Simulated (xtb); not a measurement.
# GFN2-xTB run of NO2 (SMILES [O]N=O)

We compute a single-point energy of NO2. 

Program for the calculation: xtb 6.7.1 later snapshot.

6 further runs of the same task are left out: 6 set aside as unsound or not needed.

**1. The molecule**

NO2: 3 atoms, total charge 0, spin state doublet. SMILES: `[O]N=O`. Geometry: relaxed at GFN2-xTB.

Bond lengths: O1–N2 1.181 Å, N2–O3 1.181 Å. Angles: O1–N2–O3 137.9°.

**2. The energy at GFN2-xTB**

The input, detailed.inp:

```
$scc
   broydamp=0.8
$end
```

The input, struc.xyz:

```xyz
3
start
O      0.20169000    -1.09240000    -0.00486000
N     -0.24788000    -0.00839000    -0.13621000
O      0.04618000     1.10079000     0.14107000
```

On the command line:

```
$ xtb -u 1 --gfn 2 --sp --input detailed.inp -- struc.xyz | tee xtb.out
```

The program printed:

```text
* xtb version 6.7.1
[...]
          :  # basis functions                  12          :
[...]
          :  # electrons                        17          :
[...]
          :  Hamiltonian                  GFN2-xTB          :
[...]
          :  net charge                          0          :
          :  unpaired electrons                  1          :
[...]
   *** convergence criteria satisfied after 9 iterations ***
[...]
         ::                     SUMMARY                     ::
         :::::::::::::::::::::::::::::::::::::::::::::::::::::
         :: total energy             -10.906101644971 Eh    ::
         :: gradient norm              0.000580393763 Eh/a0 ::
         :: HOMO-LUMO gap              1.312378598602 eV    ::
         ::.................................................::
         :: SCC energy               -10.953008292415 Eh    ::
         :: -> isotropic ES            0.022274683698 Eh    ::
         :: -> anisotropic ES          0.007151898715 Eh    ::
         :: -> anisotropic XC         -0.001128327131 Eh    ::
         :: -> dispersion             -0.000650702050 Eh    ::
         :: repulsion energy           0.046906647444 Eh    ::
         :: add. restraining           0.000000000000 Eh    ::
         :: total charge              -0.000000000000 e     ::
         :::::::::::::::::::::::::::::::::::::::::::::::::::::
[...]
         9        1.0000           -0.3787810             -10.3072 (HOMO)
        10                         -0.3305520              -8.9948 (LUMO)
[...]
     #   Z          covCN         q      C6AA      α(0)
     1   8          0.923    -0.232    18.577     5.780
     2   7          1.846     0.465    14.891     5.719
     3   8          0.923    -0.232    18.572     5.779
[...]
     #   Z sym  total        # sym  WBO       # sym  WBO       # sym  WBO
 ---------------------------------------------------------------------------
     1   8      2.191 --     2      1.738     3      0.454
     2   7      3.475 --     3      1.738     1      1.738
     3   8      2.192 --     2      1.738     1      0.454
 ---------------------------------------------------------------------------
[...]
molecular dipole:
                 x           y           z       tot (Debye)
 q only:       -0.326      -0.010      -0.179
   full:       -0.278      -0.009      -0.153       0.807
molecular quadrupole (traceless):
[...]
          | TOTAL ENERGY              -10.906101644971 Eh   |
          | GRADIENT NORM               0.000580393763 Eh/α |
          | HOMO-LUMO GAP               1.312378598602 eV   |
           -------------------------------------------------
[...]
```

Standard error:

```text
normal termination of xtb
```

Wall time 0.022 s (1 thread of Arm Neoverse V1, shared host).

**3. Outcome**

At GFN2-xTB:

```
                      quantity         value
                  total energy  -10.90610 Eh
                 dipole moment        0.81 D
   HOMO energy (partly filled)     -10.31 eV
                   LUMO energy      -8.99 eV
             dispersion energy  -1.71 kJ/mol
mean polarisability (D4 model)    17.3 bohr³
```

Mulliken charges run from -0.23 on O1 to +0.46 on N2.
